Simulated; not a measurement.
Job for the program: R-B3LYP/def2-TZVPPD on CH3F (SMILES CF). Files ending in .json are basis or fitting sets from the Basis Set Exchange.

Input:
```yaml
crystal:
  periodic: [false, false, false]
  atoms:
    - {symbol: C, position_ang: [-0.14707147, -0.13374257, 0.50805806]}
    - {symbol: F, position_ang: [1.00170528, 0.15184835, 1.23919335]}
    - {symbol: H, position_ang: [-0.85898524, 0.68063974, 0.64403327]}
    - {symbol: H, position_ang: [0.12510908, -0.22828369, -0.54367246]}
    - {symbol: H, position_ang: [-0.57109689, -1.06838944, 0.87567335]}
basis:
  gaussian:
    orbitals: def2-TZVPPD.json
hamiltonian:
  xc: {name: B3LYP}
scf: {lower_state_search: off}
```

Program output:

```
WARN dft: RAYON_NUM_THREADS=1 ignored (pool sized by the plan → 1); use --threads N
Functional definition: B3LYP
these checks for a lower state are left out or cut short: stability, starts, cluster_reference, orbital_swaps, neighbouring_geometries, increment
integrals: 0.02 GiB planned
548 factors; their error is unknown
mean field: 0.33 GiB planned
mean field evaluation 1: about -3801.8557 eV, gradient 3.5e1 eV
mean field evaluation 2: about -3801.3707 eV, gradient 3.9e1 eV
mean field evaluation 4: about -3804.4202 eV, gradient 2.2e0 eV
mean field evaluation 8: about -3804.4275 eV, gradient 1.8e-2 eV
mean field evaluation 16: about -3804.4205 eV, gradient 2.1e-6 eV
mean field -3804.42046747 eV, -139.8098734506 hartree, gradient 2.4e-6 eV, S^2 0.000000; 0 other end points of the search recorded, 0 dependent functions left out
reference -3804.42067941 eV, -139.8098812392 hartree; 9, 9 occupied and 119, 119 virtual orbitals, 548 factors
Total energy: -3804.42067941 eV, -139.8098812392 hartree
Checks for a lower state left out: stability, starts, cluster_reference, orbital_swaps, neighbouring_geometries, increment
```

The run converged.

Cost: about 0.4 core-seconds (a rough figure).
